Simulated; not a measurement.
# Two structures, one formula

Two relaxed structures of C3H5O (charge +1), closed shell (PBE0-D4/def2-TZVP; forces vanish, vibrations not checked).

A:

C1  (-0.188, 1.091, -0.279)
C2  (0.377, 0.288, 0.671)
C3  (-0.142, -1.060, -0.112)
O4  (-0.421, -0.726, 1.183)
H5  (-1.261, 1.093, -0.440)
H6  (0.435, 1.760, -0.868)
H7  (1.420, 0.315, 0.976)
H8  (0.763, -1.628, -0.333)
H9  (-0.983, -1.132, -0.798)
(Å)

B:

```tsv
atom	x (Å)	y (Å)	z (Å)
C1	-0.3790	1.6874	-0.0123
C2	-0.0719	0.4669	0.1958
C3	-0.0591	-1.8244	-0.4510
O4	0.2491	-0.6636	0.4557
H5	-1.3307	2.0758	0.3458
H6	0.3116	2.3371	-0.5469
H7	-0.6506	-2.4954	0.1655
H8	0.9147	-2.2410	-0.6926
H9	-0.5956	-1.4452	-1.3171
```

Computed with an electronic-structure code (basis: def2-TZVPP); correlated methods freeze the cores. B3LYP uses VWN-RPA correlation.

(1) Which structure is lower at CCSD(T), and by how much? (To be estimated.)

No T1 diagnostic of these runs exceeds 0.017.

## Answers

(1) By the calculation: B, by 0.734 eV (electronic energy, against the other). By their contacts, A is C₃H₅O ([CH2][CH]1[CH2][O]1), total charge +1 and B is C₃H₅O ([CH2][C][O][CH3]), total charge +1.

All methods give the same order:

```
   method  E(B) − E(A) (eV)
   PBE-D4            -0.753
r2SCAN-D4            -0.767
  PBE0-D4            -0.679
 B3LYP-D4            -0.923
  wB97M-V            -0.755
       HF            -0.936
      MP2            -0.615
     CCSD            -0.780
  CCSD(T)            -0.734
```

Labels in which every atom is bracketed show which atoms are joined, not bond orders.

For scale, one of the runs: CCSD(T)/def2-TZVPP, 194 basis functions, launched by `dft run in.yaml --threads 2 --pin off --events-out ev --progress --plain --max-ram 4352MiB`. Time: 61 s of wall clock on 2 CPU threads of an Arm Neoverse V1; the host was shared. Peak host memory: 2.4 GiB.
